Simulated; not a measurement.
Two isomers of C3H7NO: A = `C=NC(C)O`, B = `CCC(N)=O`.

Isolated molecules relaxed with PBE0-D4/def2-TZVP; ΔE leaves out vibrations. CCSD(T)/CBS adds triple-zeta CCSD(T) − MP2 to the extrapolated MP2 energy (def2 sets, frozen cores). Functionals use def2-TZVPP. B3LYP here is the variant with VWN-RPA as its local correlation; programs differ in this. Each species was taken in one conformer, which may not be the lowest.

(1) Which isomer does CCSD(T)/CBS put lower? Give the gap. (An estimate is asked.)

(2) Give E(B) − E(A) in kcal/mol with B3LYP-D4, CCSD/def2-TZVPP, ωB97M-V, PBE-D4, r2SCAN-D4, HF/def2-TZVPP, CCSD(T)/def2-TZVPP. (Best estimate.)

Largest T1 diagnostic: 0.013.

Results:

(1) The program gave: B, by 31.2 kcal/mol.

(2) The program gave: B3LYP-D4 -33.8, CCSD/def2-TZVPP -31.2, ωB97M-V -33.7, PBE-D4 -34.9, r2SCAN-D4 -35.9, HF/def2-TZVPP -34.0, CCSD(T)/def2-TZVPP -30.9. None reverses the order clearly.

In def2-TZVPP, CCSD(T) changes the Hartree–Fock value by +3.1 kcal/mol (the triples alone add +0.3 kcal/mol) and MP2 changes it by +1.1 kcal/mol.

Wall-clock times of runs on species here (12 atoms): PBE-D4/def2-TZVPP single point (2 runs), 1.9 to 2.2 s each; CCSD(T)/def2-TZVPP single point (2 runs), 2.4 to 2.5 min each. They ran on 4 threads of Arm Neoverse V1 or Arm Neoverse V2. The hosts were shared, and the program was a development build.
